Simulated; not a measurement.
Born–Oppenheimer molecular dynamics of C₄H₆O₂ (12 atoms, charge 0, multiplicity 1). It starts at the highest image of a converged band. Of that band: Neighbouring images differ by up to 1.7 eV, so the band resolves the path poorly. A vibrational analysis at the climbing image gives one clearly imaginary mode, 1985i cm⁻¹: a first-order saddle point.

Theory: RKS PBE0-D4/def2-SVP.

```json
{
 "ensemble": "NVE (velocity Verlet)",
 "time step": "0.5 fs",
 "steps asked": "200",
 "starting velocities drawn for": "300 K",
 "seed": "5609"
}
```

Frames 1 fs apart, positions in Å.

Velocities at 50.0 fs (Å/ps):

```
C -3.98 -7.96 5.57
C 13.43 -5.57 13.17
C -2.36 6.81 0.30
O 8.01 -1.95 -3.53
C -5.97 -2.03 -5.90
O 0.07 6.05 -6.02
H -7.82 -2.70 3.06
H -0.32 -2.64 4.86
H 7.31 -21.83 5.64
H -111.65 45.85 2.74
H 3.02 -13.22 -12.31
H -32.02 33.79 -8.99
```

```xyz
12
Properties=species:S:1:pos:R:3 time_fs=50.0 energy_less_start_eV=-1.056 T=1118
C 0.108 -0.916 1.147
C -0.172 0.144 0.069
C 1.058 1.014 -0.356
O 2.231 0.380 -0.427
C -1.333 0.175 -0.939
O -1.196 1.090 0.153
H 1.138 -1.203 1.015
H -0.519 -1.805 1.220
H 0.137 -0.414 2.142
H 0.216 1.944 -0.889
H -1.239 0.583 -1.973
H -2.186 -0.504 -0.752
12
Properties=species:S:1:pos:R:3 time_fs=51.0 energy_less_start_eV=-0.542 T=721
C 0.104 -0.924 1.152
C -0.159 0.139 0.082
C 1.056 1.018 -0.357
O 2.237 0.379 -0.430
C -1.338 0.173 -0.944
O -1.196 1.096 0.147
H 1.134 -1.208 1.016
H -0.522 -1.808 1.223
H 0.143 -0.436 2.146
H 0.122 1.985 -0.880
H -1.236 0.569 -1.982
H -2.215 -0.471 -0.763
12
Properties=species:S:1:pos:R:3 time_fs=52.0 energy_less_start_eV=-0.261 T=504
C 0.100 -0.930 1.158
C -0.145 0.134 0.095
C 1.057 1.018 -0.359
O 2.239 0.383 -0.434
C -1.343 0.172 -0.948
O -1.197 1.101 0.141
H 1.137 -1.218 1.013
H -0.528 -1.812 1.223
H 0.145 -0.458 2.149
H 0.064 2.014 -0.860
H -1.230 0.554 -1.985
H -2.240 -0.442 -0.776
12
Properties=species:S:1:pos:R:3 time_fs=53.0 energy_less_start_eV=-0.214 T=467
C 0.096 -0.935 1.164
C -0.133 0.130 0.107
C 1.061 1.014 -0.363
O 2.236 0.389 -0.437
C -1.346 0.171 -0.950
O -1.198 1.107 0.135
H 1.143 -1.232 1.006
H -0.540 -1.817 1.220
H 0.143 -0.478 2.152
H 0.041 2.031 -0.827
H -1.223 0.540 -1.984
H -2.260 -0.416 -0.790
12
Properties=species:S:1:pos:R:3 time_fs=54.0 energy_less_start_eV=-0.385 T=599
C 0.093 -0.939 1.169
C -0.123 0.127 0.117
C 1.067 1.005 -0.369
O 2.230 0.399 -0.439
C -1.349 0.170 -0.950
O -1.200 1.111 0.128
H 1.150 -1.250 0.998
H -0.555 -1.821 1.212
H 0.139 -0.496 2.160
H 0.052 2.034 -0.784
H -1.213 0.527 -1.978
H -2.276 -0.397 -0.805
12
Properties=species:S:1:pos:R:3 time_fs=55.0 energy_less_start_eV=-0.748 T=880
C 0.091 -0.943 1.175
C -0.115 0.125 0.126
C 1.075 0.993 -0.376
O 2.220 0.411 -0.442
C -1.349 0.170 -0.948
O -1.202 1.115 0.121
H 1.152 -1.270 0.988
H -0.573 -1.825 1.202
H 0.132 -0.509 2.171
H 0.098 2.023 -0.732
H -1.199 0.516 -1.973
H -2.288 -0.384 -0.820
12
Properties=species:S:1:pos:R:3 time_fs=56.0 energy_less_start_eV=-1.259 T=1274
C 0.089 -0.946 1.179
C -0.108 0.124 0.134
C 1.084 0.978 -0.384
O 2.207 0.426 -0.445
C -1.348 0.171 -0.944
O -1.203 1.118 0.115
H 1.147 -1.290 0.978
H -0.590 -1.824 1.187
H 0.123 -0.520 2.187
H 0.178 1.999 -0.674
H -1.183 0.508 -1.968
H -2.295 -0.378 -0.834
12
Properties=species:S:1:pos:R:3 time_fs=57.0 energy_less_start_eV=-1.839 T=1721
C 0.089 -0.950 1.184
C -0.105 0.124 0.139
C 1.093 0.960 -0.392
O 2.192 0.444 -0.447
C -1.346 0.172 -0.937
O -1.205 1.120 0.108
H 1.134 -1.311 0.970
H -0.607 -1.818 1.170
H 0.113 -0.529 2.205
H 0.292 1.962 -0.613
H -1.163 0.504 -1.964
H -2.298 -0.378 -0.847
12
Properties=species:S:1:pos:R:3 time_fs=58.0 energy_less_start_eV=-2.332 T=2098
C 0.088 -0.953 1.188
C -0.104 0.124 0.143
C 1.101 0.940 -0.400
O 2.176 0.463 -0.450
C -1.342 0.173 -0.929
O -1.206 1.121 0.102
H 1.114 -1.331 0.964
H -0.623 -1.807 1.151
H 0.102 -0.537 2.221
H 0.438 1.914 -0.553
H -1.139 0.502 -1.961
H -2.295 -0.385 -0.858
12
Properties=species:S:1:pos:R:3 time_fs=59.0 energy_less_start_eV=-2.485 T=2214
C 0.088 -0.956 1.192
C -0.105 0.126 0.145
C 1.105 0.920 -0.406
O 2.162 0.482 -0.453
C -1.337 0.175 -0.919
O -1.207 1.122 0.095
H 1.090 -1.351 0.960
H -0.636 -1.791 1.131
H 0.090 -0.546 2.233
H 0.606 1.867 -0.500
H -1.114 0.503 -1.957
H -2.286 -0.397 -0.867
12
Properties=species:S:1:pos:R:3 time_fs=60.0 energy_less_start_eV=-2.241 T=2034
C 0.088 -0.959 1.197
C -0.110 0.127 0.145
C 1.104 0.898 -0.411
O 2.150 0.501 -0.457
C -1.331 0.177 -0.908
O -1.207 1.122 0.090
H 1.066 -1.373 0.957
H -0.649 -1.772 1.110
H 0.079 -0.557 2.240
H 0.780 1.841 -0.457
H -1.089 0.504 -1.949
H -2.271 -0.413 -0.874
12
Properties=species:S:1:pos:R:3 time_fs=61.0 energy_less_start_eV=-2.099 T=1923
C 0.087 -0.961 1.201
C -0.116 0.129 0.143
C 1.097 0.875 -0.414
O 2.144 0.518 -0.461
C -1.323 0.180 -0.896
O -1.207 1.121 0.085
H 1.047 -1.396 0.956
H -0.661 -1.750 1.091
H 0.069 -0.569 2.242
H 0.944 1.866 -0.427
H -1.063 0.505 -1.937
H -2.249 -0.433 -0.877
```

Of the whole run (100 fs, mean temperature of the second half 1473 K): The conserved energy stayed within 1.3 meV per atom of its start (net change -0.31 meV per atom), so the integration is sound. The system heated up, since it started high on the potential surface and ran downhill. A run of 0.1 ps of so small a system gives no equilibrium averages. The orbitals stay closed-shell, which can raise the energy where a bond breaks towards radicals; this wasn't checked here.

The run took 9 min on 2 threads of Arm Neoverse V2, with other jobs on the host, peak memory 0.26 GiB.
